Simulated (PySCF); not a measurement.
# CH4N (SMILES [CH2]N): UCCSD(T)/def2-TZVP

Aim: the vertical ionisation energy of CH4N at UCCSD(T)/def2-TZVP, from 2 runs. 

The calculation is run with PySCF 2.14.0.

1 further run of the same task is left out (set aside as unsound or not needed).

## 1. The system as given

The species is CH4N (6 atoms), meant as a doublet with charge 0. SMILES: `[CH2]N`. Geometry: relaxed at PBE0-D4/def2-TZVP. This is one conformer, not always the lowest.

Bond lengths: C1–N2 1.386 Å, C1–H3 1.082 Å, C1–H4 1.082 Å, N2–H5 1.008 Å, N2–H6 1.008 Å. Angles: C1–N2–H5 115.5°, C1–N2–H6 115.5°, N2–C1–H3 116.9°, N2–C1–H4 116.8°, H5–N2–H6 111.4°, H3–C1–H4 118.6°.

## 2. A single-point energy at UCCSD(T)/def2-TZVP

File mol.xyz:

```xyz
6

C     -0.319900    -0.571400    -0.195400
N      0.368400     0.544400     0.254100
H     -1.285500    -0.763000     0.252600
H      0.275200    -1.412900    -0.523600
H      1.200400     0.778600    -0.264400
H     -0.196500     1.360300     0.430400
```

File run.py:

```python
# [CH2]N
from pyscf import gto, scf, cc

mol = gto.M(
    atom='mol.xyz',
    charge=0,
    verbose=4,
    max_memory=1860,
    basis='def2-tzvp',
    spin=1,
)

myscf = scf.UHF(mol)
myscf.conv_tol = 1e-10
myscf.kernel()
if not myscf.converged:
    myscf = myscf.newton().run(myscf.mo_coeff, myscf.mo_occ)

mycc = cc.CCSD(myscf, frozen=2)
mycc.kernel()
e_t = mycc.ccsd_t()
energy = mycc.e_tot + e_t
print('Final energy', energy)
```

The run is started by

```sh
OMP_NUM_THREADS=1 python run.py
```

Standard output:

```text
PySCF version 2.14.0

[... 94 lines left out ...]
converged SCF energy = -94.6321081503651  <S^2> = 0.76276478  2S+1 = 2.0127243
[... 12 lines left out ...]
Init t2, MP2 energy = -0.357518718532236
[... 15 lines left out ...]
UCCSD converged
[... 2 lines left out ...]
Final energy -95.0282796723936
```

Wall time 1.7 min (1 thread of Arm Neoverse N1, shared host); peak memory 2.3 GiB.

## 3. The singlet cation, same level

File run.py:

```python
from pyscf import gto, scf, cc

molecule = gto.M(
    atom='''
C   -0.319900  -0.571400  -0.195400
N    0.368400   0.544400   0.254100
H   -1.285500  -0.763000   0.252600
H    0.275200  -1.412900  -0.523600
H    1.200400   0.778600  -0.264400
H   -0.196500   1.360300   0.430400
''',
    max_memory=1860,
    basis='def2-tzvp',
    charge=1,
    verbose=4,
)

mf = scf.RHF(molecule)
mf.conv_tol = 1e-10
mf.kernel()
if not mf.converged:
    mf = mf.newton().run(mf.mo_coeff, mf.mo_occ)

mycc = cc.CCSD(mf, frozen=2)
mycc.kernel()
e_t = mycc.ccsd_t()
etot = mycc.e_tot + e_t
print('Final energy', etot)
```

The run is started by

```sh
OMP_NUM_THREADS=1 python run.py
```

Standard output:

```text
PySCF version 2.14.0

[... 62 lines left out ...]
converged SCF energy = -94.3878659454392
[... 12 lines left out ...]
Init t2, MP2 energy = -94.7405248851855  E_corr(MP2) -0.352658939746353
[... 13 lines left out ...]
CCSD converged
[... 2 lines left out ...]
Final energy -94.77991505800125
```

It took 18 s on 1 thread of Arm Neoverse N1, shared host; peak memory 0.39 GiB.

## 4. What came out

Level: UCCSD(T)/def2-TZVP, 2 core orbitals frozen.

| quantity | value |
| --- | --- |
| doublet CH4N: total energy | -95.02828 Eh |
| doublet CH4N: dipole moment (Hartree–Fock density) | 0.97 D |
| doublet CH4N: HOMO energy (Hartree–Fock orbitals) (highest over α and β) | -7.98 eV |
| doublet CH4N: LUMO energy (Hartree–Fock orbitals) (lowest over α and β) | 3.78 eV |
| doublet CH4N: correlation energy (2 core orbitals frozen) | -396.2 mEh |
| doublet CH4N: (T) correction | -13.25 mEh |
| doublet CH4N: ⟨S²⟩ of the reference determinant | 0.763 |
| doublet CH4N: T1 diagnostic | 0.016 |
| singlet cation: total energy | -94.77992 Eh |
| singlet cation: HOMO energy (Hartree–Fock orbitals) | -20.69 eV |
| singlet cation: LUMO energy (Hartree–Fock orbitals) | -5.36 eV |
| singlet cation: HOMO–LUMO gap (Hartree–Fock orbitals) | 15.33 eV |
| singlet cation: correlation energy (2 core orbitals frozen) | -392.0 mEh |
| singlet cation: (T) correction | -15.98 mEh |
| singlet cation: T1 diagnostic | 0.024 |
| vertical ionisation energy (to the singlet cation) | 6.758 eV |

**Reading.** The vertical ionisation energy comes to 6.76 eV (652 kJ/mol). The triples (doublet CH4N) make up 3.3 % of the correlation energy. The T1 diagnostic (singlet cation) of 0.024 is above the customary mark for such species, so a single reference may not serve. Mulliken charges (singlet cation) of the mean-field density run from -0.34 on N2 to +0.33 on H5. The triples (singlet cation) make up 4.1 % of the correlation energy.
